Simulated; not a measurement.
# AlH5Si2: single point in a Gaussian basis from a Python script

The task is a single point in a Gaussian basis, for AlH5Si2. SMILES: [AlH]1[SiH2][SiH2]1.

All numbers are computed with the Python package of the program. Level of theory: r2SCAN/cc-pVDZ.

## 1. Starting point

Bond lengths: Al1–Si2 2.359 Å, Al1–Si3 2.287 Å, Si2–Si3 2.199 Å, Al1–H4 1.586 Å, Si2–H5 1.481 Å, Si2–H6 1.475 Å, Si3–H7 1.502 Å, Si3–H8 1.448 Å. Angles (14 of 15 angles, heavy atoms first): Al1–Si2–Si3 60.1°, Si2–Al1–Si3 56.5°, Al1–Si3–Si2 63.4°, Al1–Si2–H5 112.7°, Al1–Si2–H6 114.2°, Si3–Si2–H5 116.2°, Si3–Si2–H6 117.1°, Si2–Al1–H4 149.0°, Si3–Al1–H4 154.5°, Al1–Si3–H7 114.2°, Al1–Si3–H8 116.0°, Si2–Si3–H7 115.5°, Si2–Si3–H8 116.3°, H5–Si2–H6 121.1°.

The script holds or builds the structure itself.

## 2. The code

energy_alh5si2.py reads:

```python
"""Single point of AlH5Si2 in a Gaussian basis."""

import logging
import sys

import dft as az

logging.basicConfig(stream=sys.stdout, format="%(name)s: %(message)s")
logger = logging.getLogger("alh5si2")
logger.setLevel(logging.INFO)

geometry_ang = [
    ("Al", (-1.2076, -0.074, -0.8887)),
    ("Si", (0.3538, 1.0916, 0.4419)),
    ("Si", (0.5254, -1.0883, 0.2054)),
    ("H", (-2.4787, -0.0421, -1.8359)),
    ("H", (1.289, 1.9119, -0.3613)),
    ("H", (-0.1905, 1.588, 1.7197)),
    ("H", (1.6331, -1.5561, -0.6955)),
    ("H", (0.1676, -1.8882, 1.3585)),
]
molecule = az.Crystal.molecule()
for symbol, xyz in geometry_ang:
    molecule = molecule.atom(symbol, xyz)

setup = (
    molecule.calculation()
    .basis(gaussian="cc-pVDZ")
    .functional("r2SCAN")
)
trace = []
result = setup.session().plan().execute(on_event=trace.append)
r = result.report
for event in trace:
    if event["event"] == "mean_field_evaluation" and event["data"]["evaluation"] <= 25:
        logger.info("pass {evaluation:3d}  E = {energy_ev:.6f} eV  gradient {gradient_ev:.1e}".format(**event["data"]))

for key in ("converged", "free_energy_ev", "reference_energy_ev", "n_frozen", "n_occupied", "n_virtual"):
    logger.info(f"{key:22s} {r[key]}")
```

## 3. Running it

Run with:

```bash
python energy_alh5si2.py
```

The log of the run:

```text
alh5si2: pass   1  E = -22427.435651 eV  gradient 1.8e+01
alh5si2: pass   2  E = -22427.457946 eV  gradient 1.8e+01
alh5si2: pass   3  E = -22428.857422 eV  gradient 3.8e+00
alh5si2: pass   4  E = -22428.926164 eV  gradient 6.7e-01
alh5si2: pass   5  E = -22428.928086 eV  gradient 2.5e-01
alh5si2: pass   6  E = -22428.925390 eV  gradient 2.5e-01
alh5si2: pass   7  E = -22428.925689 eV  gradient 4.2e-02
alh5si2: pass   8  E = -22428.895863 eV  gradient 5.8e-02
alh5si2: pass   9  E = -22428.895877 eV  gradient 5.9e-03
alh5si2: pass  10  E = -22428.895877 eV  gradient 2.2e-03
alh5si2: pass  11  E = -22428.895877 eV  gradient 9.3e-04
alh5si2: pass  12  E = -22428.895877 eV  gradient 1.9e-04
alh5si2: pass  13  E = -22428.895877 eV  gradient 2.0e-04
alh5si2: pass  14  E = -22428.895877 eV  gradient 3.3e-05
alh5si2: pass  15  E = -22428.895877 eV  gradient 3.3e-05
alh5si2: converged              True
alh5si2: free_energy_ev         -22428.89588984242
alh5si2: reference_energy_ev    -22428.89588984242
alh5si2: n_frozen               0
alh5si2: n_occupied             [23, 23]
alh5si2: n_virtual              [56, 56]
```

It took 2.1 s on 1 thread of AMD EPYC 9R45 (Zen 5), shared host; peak memory 0.2 GiB.

Lines on the test bed's own set-up are left out of the output.

## 4. Size and end state of the run

The report of the run holds:

```
             item         value
SCF cycles in all            15
         orbitals            79
total energy (eV)  -22428.89589
```

## 5. The same input on the command line

The engine's input of that run, saved to a file, gives the whole log.

input.yaml reads:

```yaml
crystal:
  periodic: [false, false, false]
  atoms:
    - { symbol: Al, position_ang: [-1.2076, -0.074, -0.8887] }
    - { symbol: Si, position_ang: [0.3538, 1.0916, 0.4419] }
    - { symbol: Si, position_ang: [0.5254, -1.0883, 0.2054] }
    - { symbol: H, position_ang: [-2.4787, -0.0421, -1.8359] }
    - { symbol: H, position_ang: [1.289, 1.9119, -0.3613] }
    - { symbol: H, position_ang: [-0.1905, 1.588, 1.7197] }
    - { symbol: H, position_ang: [1.6331, -1.5561, -0.6955] }
    - { symbol: H, position_ang: [0.1676, -1.8882, 1.3585] }
basis:
  gaussian: { orbitals: cc-pVDZ }
hamiltonian:
  xc: r2scan
```

Run with:

```bash
dft run input.yaml --threads 1 --pin off --max-ram 4096MiB --backend cpu --events-out ev --progress --plain --runs-dir out
```

The log of the run:

```text
Warning: RAYON_NUM_THREADS=1 ignored (pool sized by the plan → 1); use --threads N
Engine: dft, x86_64-unknown-linux-gnu
Functional definition: r2SCAN
  parameter k0 = 0.174
  parameter k1 = 0.065
  parameter a1 = 4.9479
  exchange = r2scan_x(k0 = k0, k1 = k1, a1 = a1)
  correlation = r2scan_c
1019 factors; their error is unknown
mean field evaluation 1: about -22427.4357 eV, gradient 1.8e1 eV
mean field evaluation 2: about -22427.4579 eV, gradient 1.8e1 eV
mean field evaluation 4: about -22428.9262 eV, gradient 6.7e-1 eV
mean field evaluation 8: about -22428.8959 eV, gradient 5.8e-2 eV
mean field -22428.89587718 eV, -824.2467206347 hartree, gradient 3.3e-5 eV, S^2 0.000000; 0 other end points of the search recorded, 0 dependent functions left out
reference -22428.89588984 eV, -824.2467211000 hartree; 23, 23 occupied and 56, 56 virtual orbitals, 1019 factors
Total energy: -22428.89588984 eV, -824.2467211000 hartree
```

Run time: 1.7 s. Hardware: 1 thread of AMD EPYC 9R45 (Zen 5), shared host; peak memory 0.14 GiB.

Script and command line differ by 0.000 meV in the energy.

## 6. Results

| quantity | value |
| --- | --- |
| total energy | -22428.8959 eV |

**Reading.** The run converged in 15 cycles with 79 orbitals. What to keep in mind:
- The geometry is a force-field or estimated start, not a minimum of this method, and the basis set is short of its limit.
- Early passes use coarser integrals and grids, so their energies can't be compared with the last.
